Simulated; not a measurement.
Pulling on the P1–H2 bond in PH (multiplicity 3 held). Energies count from the point at 1.429 Å.


| level | energy at R = 5.714 Å (kcal/mol) | minus FCI/cc-pV(D+d)Z | cost |
|---|---|---|---|
| RO-HF/cc-pV(D+d)Z | 182.61 | 117.28 | - |
| U-HF/cc-pV(D+d)Z | 50.07 | -15.26 | - |
| RO-MP2/cc-pV(D+d)Z | 75.45 | 10.12 | - |
| U-MP2/cc-pV(D+d)Z | 61.38 | -3.94 | - |
| RO-SCS-MP2/cc-pV(D+d)Z | 54.34 | -10.99 | - |
| U-SCS-MP2/cc-pV(D+d)Z | 63.72 | -1.61 | - |
| U-CCSD/cc-pV(D+d)Z | 64.53 | -0.80 | - |
| U-CCSD(T)/cc-pV(D+d)Z | 65.11 | -0.22 | ×1 |
| CASSCF(6,5)/cc-pV(D+d)Z | 58.75 | -6.58 | - |
| SC-NEVPT2 on CASSCF(6,5)/cc-pV(D+d)Z | 62.86 | -2.47 | - |
| FIC-NEVPT4(SD) on CASSCF(6,5)/cc-pV(D+d)Z | 64.03 | -1.30 | - |
| FIC-MRCISD on CASSCF(6,5)/cc-pV(D+d)Z | 64.35 | -0.98 | - |
| FIC-MRCISD+Q on CASSCF(6,5)/cc-pV(D+d)Z | 64.50 | -0.83 | - |
| FCI/cc-pV(D+d)Z | 65.33 | 0.00 | ×7 |

 Full CI is exact for the correlated electrons in its own basis alone.

The rows run from 50.07 (U-HF/cc-pV(D+d)Z) to 182.61 kcal/mol (RO-HF/cc-pV(D+d)Z). In cc-pV(D+d)Z the value moves U-HF 50.07, U-MP2 61.38, U-CCSD 64.53, U-CCSD(T) 65.11, a shift of 15.04 from U-HF to U-CCSD(T).

Restricted levels (R-, RO-) in cc, def2 and unpolarised 6-31G sets keep to the state of the molecule at rest. Unrestricted levels (U-) break spin symmetry where that is lower. Active spaces are followed from rest. Full CI gives the lowest state of the spin. Levels need not reach the same state.

Frozen-core correlation.

Doubts at one or more of the structures used: a restricted determinant that unrestricted orbitals would lower (RO-HF/cc-pV(D+d)Z, RO-MP2/cc-pV(D+d)Z, RO-SCS-MP2/cc-pV(D+d)Z); a spin-contaminated determinant (U-HF/cc-pV(D+d)Z, U-MP2/cc-pV(D+d)Z, U-SCS-MP2/cc-pV(D+d)Z, U-CCSD/cc-pV(D+d)Z, U-CCSD(T)/cc-pV(D+d)Z).

Run with an electronic-structure code (Gaussian orbitals). Each number belongs to the level named beside it.

Costs are rough ratios of core time to U-CCSD(T)/cc-pV(D+d)Z (about 1.1 s over the structures, on one shared machine); a dash marks a level with no comparable run of its own.

The program is a code for electronic structure.
